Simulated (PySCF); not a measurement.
The group X on ethyl-X is varied. Gas-phase values, no solvent. One relaxed conformer stands for each flexible species; it need not be the lowest. Strings in code marks are SMILES. All members: neutral, multiplicity 1. Level: PBE-D3(BJ)/def2-TZVP // B3LYP-D3(BJ)/def2-TZVP (PySCF). Delta-SCF ions had no search for a lower state.  The removal energy is E(N − 1 electrons) − E(N electrons) at the parent's geometry; ε(HOMO) is measured against the vacuum level.

```
species                           −ε(HOMO) (eV)  vertical ionisation energy (Delta-SCF) (eV)
--------------------------------  -------------  -------------------------------------------
`CCN` (C–C–N–H torsion 59°)                5.30                                     withheld
`CCC(C)=O` (C–C–C–O torsion 7°)            5.58                                         9.24
`CCOC` (C–C–O–C torsion 73°)               5.73                                         9.42
`CC#CCC`                                   5.89                                         9.16
`C#CCC`                                    6.44                                         9.95
`C[CH2][GeH3]`                             7.04                                        10.15
`CCC(C)C` (C–C–C–C torsion 173°)           7.43                                        10.34
`CCC#N`                                    7.96                                        11.50
```

Task: Fit vertical ionisation energy (Delta-SCF) = a + b·x to the 7 complete rows by least squares, with x = −ε(HOMO) in eV. Give a, b and the rms residual, and predict the withheld value.

Result: Means of the 7 rows: x̄ = 6.5814, ȳ = 9.9657 eV. Σ(x − x̄)² = 5.0567 and Σ(x − x̄)(y − ȳ) = 4.2679, so b = 0.844 and a = ȳ − b·x̄ = 4.411 eV. The rms residual is 0.239 eV. At x = 5.3 the line gives 8.88 eV, outside the range of the fitted rows. The run for `CCN` (C–C–N–H torsion 59°) gave 9.21 eV, so the line is off by 0.33 eV, within twice the rms residual.

Codes: PySCF.
